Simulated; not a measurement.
How far a parabola holds: energy against volume of rock-salt BaSe

Rock-salt BaSe was calculated with r²SCAN (PAW). Numerical settings: plane-wave cutoff 560 eV, 10×10×10 k mesh, Fermi–Dirac smearing 0.01 eV, scalar-relativistic PAW data made under PBE. The cell has no free parameter but its volume, all volumes share cutoff and mesh, and the runs aren't spin-polarised. Energies are free energies at the run's smearing, counted from the lowest row; static lattice.

```csv
V (Å³/atom),E (meV/atom)
35.243,7.64
35.977,1.84
36.712,0.00
37.446,1.71
38.180,6.60
38.914,?
```

The 5 complete rows are fitted with a parabola, E against V. With u = V - 36.7, the rows have u = -1.4570, -0.7230, 0.0120, 0.7460, 1.4800. Least squares gives E = 0.000 - 0.3769·u + 3.3033·u². Residuals (row less fit): 0.078, -0.159, 0.004, 0.153, -0.078; standard error 0.175 (degrees of freedom: 2). The fitted curve has its minimum at V = 36.8, where E = -0.01. Its curvature is d²E/dV² = 2 × 3.3033 meV/Å⁶, so B = V0·d²E/dV² × 0.1602 = 38.9 GPa.

Q: Predict the withheld E at V = 38.914 from the fit, and compare with the calculation.

A: u = 2.2140, so E = 0.000 - 0.3769 × 2.2140 + 3.3033 × 2.2140² = 15.358 meV/atom. The calculation gives 14.34 meV/atom, 1.018 meV/atom below the prediction (7.1 % of the range of E with this row included). The row lies outside the fitted rows, so this is an extrapolation. From the scatter of the fitted rows alone, a prediction at this place has a standard error of 0.413 meV/atom, so the miss is 2.5 times that.

The residuals are curvature that a parabola lacks, not noise. A solid that stiffens under compression and softens on expansion lies above the parabola at the compressed end and under it at the expanded end, as this row does. A third-order Birch-Murnaghan fit to the whole scan has B0 = 38.7 GPa. Only scans are tabulated whose curvature falls smoothly with volume, and where the parabola meets the shown rows within 5 % of their range and misses the end by 0.1 meV or more.

Spin–orbit coupling is not included.

The program is a code for electronic structure.
